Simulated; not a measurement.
The input, for the program:

```yaml
crystal:
  periodic: [false, false, false]
  atoms:
    - {symbol: O, position_ang: [0.000000, 0.000000, 0.000000]}
    - {symbol: P, position_ang: [0.000000, 0.000000, 2.803000]}
basis:
  gaussian: {orbitals: 6-31G}
magnetization: {spin_polarized: false, initial_magnetization: 3}
correlation: {method: fci, electrons: outside_noble_gas}
```

```sh
$ dft run in.yaml --threads 1 --pin off --events-out ev --progress --plain --max-ram 2393MiB
```

Log:

```
374 factors; integrals over basis functions are off by at most 2.7e-8 eV
mean field evaluation 1: about -11298.8613 eV, gradient 2.5e1 eV
mean field evaluation 2: about -11298.8623 eV, gradient 2.5e1 eV
mean field evaluation 4: about -11298.7866 eV, gradient 2.8e1 eV
mean field evaluation 8: about -11301.9431 eV, gradient 7.3e-2 eV
mean field evaluation 16: about -11297.8834 eV, gradient 2.9e1 eV
mean field evaluation 32: about -11302.8374 eV, gradient 4.9e-6 eV
mean field evaluation 64: about -11301.9415 eV, gradient 3.1e-1 eV
mean field evaluation 96: about -11301.9424 eV, gradient 1.0e-4 eV
mean field evaluation 128: about -11302.7142 eV, gradient 1.2e-5 eV
mean field evaluation 160: about -11302.8374 eV, gradient 3.8e-3 eV
mean field evaluation 192: about -11303.0064 eV, gradient 4.2e-1 eV
mean field evaluation 224: about -11303.0147 eV, gradient 4.5e-1 eV
mean field evaluation 256: about -11302.8374 eV, gradient 3.0e-2 eV
mean field evaluation 288: about -11302.8374 eV, gradient 1.0e-5 eV
mean field evaluation 320: about -11302.7139 eV, gradient 1.7e-1 eV
mean field evaluation 352: about -11299.8327 eV, gradient 2.2e1 eV
mean field -11303.05023715 eV, -415.3794347325 hartree, gradient 9.0e-6 eV, S^2 3.750000; 22 other end points of the search recorded, 0 dependent functions left out
mean field evaluation 384: about -11304.2422 eV, gradient 6.4e-2 eV
determinant -11303.05023715 eV, -415.3794347325 hartree, with singles and doubles -11305.67652188 eV, -415.4759489164 hartree
determinant -11302.83740266 eV, -415.3716132095 hartree, with singles and doubles -11305.44632507 eV, -415.4674893397 hartree
determinant -11302.78219968 eV, -415.3695845375 hartree, with singles and doubles -11305.37813171 eV, -415.4649832800 hartree
determinant -11302.71419028 eV, -415.3670852381 hartree, with singles and doubles -11305.43153682 eV, -415.4669458813 hartree
determinant -11302.67327142 eV, -415.3655814974 hartree, with singles and doubles -11305.31453441 eV, -415.4626461221 hartree
determinant -11302.17512504 eV, -415.3472749559 hartree, with singles and doubles -11305.14920266 eV, -415.4565702922 hartree
determinant -11301.94238054 eV, -415.3387217531 hartree, with singles and doubles -11306.81777201 eV, -415.5178890849 hartree
determinant -11301.94238054 eV, -415.3387217531 hartree, with singles and doubles -11307.14721338 eV, -415.5299958319 hartree
unrestricted determinant -11304.24220745 eV, -415.4232388332 hartree, S^2 4.6741
6 core orbitals not correlated: weight in the atoms' cores, before any rotation towards them, 1.000 or more for the frozen orbitals, at most 0.000 for the correlated occupied ones
reference -11303.05023715 eV, -415.3794347325 hartree; 7, 4 occupied and 9, 12 virtual orbitals, 374 factors
state -11307.60127404 eV, -415.5466822534 hartree
6 core orbitals not correlated: weight in the atoms' cores, before any rotation towards them, 1.000 or more for the frozen orbitals, at most 0.000 for the correlated occupied ones
state -11307.60267767 eV, -415.5467338358 hartree
Total energy: -11307.60267767 eV, -415.5467338358 hartree
```

Ran on 1 thread of Arm Neoverse V1, shared host: 8.1 min wall, 0.78 GiB peak host memory.
